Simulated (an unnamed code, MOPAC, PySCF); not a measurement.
Noncovalent pair: CH2O (SMILES C=O) (first 4 atoms) with CH2O (SMILES C=O); geometry from B3LYP-D3(BJ)/def2-TZVP, rigid monomers moved along the line of their centres of mass till C1···O6 is 3.08 Å.
(charge 0, multiplicity 1):
```xyz
8

C      0.43441    -0.15438    -0.13976
O     -0.14454     0.89753    -0.22197
H     -0.10029    -1.12087    -0.13962
H      1.53565    -0.21591    -0.08095
C     -0.06552     0.54433     3.26179
O      0.50114    -0.46229     2.92746
H     -0.22955     0.78370     4.32812
H     -0.44365     1.26817     2.51828
```

Interaction energies are E(AB) − E(A) − E(B) at the monomers' geometry in the complex; basis-set methods are counterpoise corrected. Rows marked so take none.

Cores are frozen in the correlated methods. CBS(a, b) extrapolates the correlation energy as X⁻³ and adds the Hartree–Fock energy of set b. Rows in 6-31G* carry no dispersion term and start afresh at each structure (6-31G* with six Cartesian d functions). MP2/6-31G* freezes PySCF's default core. The state reached by PM7 isn't checked; PM7 holds dispersion and hydrogen-bond terms.

Codes used: unnamed code (Gaussian orbitals); MOPAC for PM7 (differences of heats of formation); PySCF for 6-31G* rows, the dispersion terms. Each number belongs to the level named beside it.

```tsv
level	interaction energy (meV)
PM7	-123.9
HF/6-31G*	-117.9
HF/aug-cc-pVTZ	-126.7
BP86/6-31G* (no counterpoise)	-125.2
r2SCAN-D4/def2-TZVPPD	-169.9
B3LYP-D3(BJ)/def2-TZVPPD	-167.8
MP2/6-31G* (no counterpoise)	[?]
SCS-MP2/aug-cc-pVDZ	-127.1
MP2/CBS(aug-cc-pVDZ, aug-cc-pVTZ) + ΔCCSD(T)/aug-cc-pVDZ	[?]
```

Task: Complete the blanks.

Result: 
- MP2/6-31G* (no counterpoise), interaction energy (meV): -174.0
- MP2/CBS(aug-cc-pVDZ, aug-cc-pVTZ) + ΔCCSD(T)/aug-cc-pVDZ, interaction energy (meV): -157.6

The unnamed code is a program for electronic structure.
